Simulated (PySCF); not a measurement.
Input file for PySCF: U-HF/6-31G* on F2, a point of a bond scan (R = 1.676 Å).

```python
from pyscf import gto, scf, dft, mp
from pyscf.data.elements import chemcore

mol = gto.M(
    atom='''
    F    -0.00000000   -0.00000000   -0.69823212
    F     0.00000000    0.00000000    0.97752497
    ''',
    basis='6-31g*',
    cart=True,
    charge=0, spin=0, verbose=3, max_memory=1800)
mf = scf.UHF(mol)
mf.conv_tol = 1e-8
mf.max_cycle = 100
mf.init_guess_breaksym = True
mf.kernel()
if not mf.converged:
    mf = mf.newton().run(mf.mo_coeff, mf.mo_occ)
for _ in range(4):
    mo, _, stable, _ = mf.stability(return_status=True)
    if stable:
        break
    mf.kernel(mf.make_rdm1(mo, mf.mo_occ))
```

It printed:

```
converged SCF energy = -198.617716261379  <S^2> = 1.6953905e-10  2S+1 = 1
<class 'pyscf.scf.uhf.UHF'> wavefunction has an internal instability
converged SCF energy = -198.710081927966  <S^2> = 0.82414724  2S+1 = 2.0728215
<class 'pyscf.scf.uhf.UHF'> wavefunction is stable in the internal stability analysis
```

The calculation finished and met its thresholds. Its determinant has ⟨S²⟩ = 0.82, a mixture of spin states.

Cost: very roughly 0.3 core-seconds.
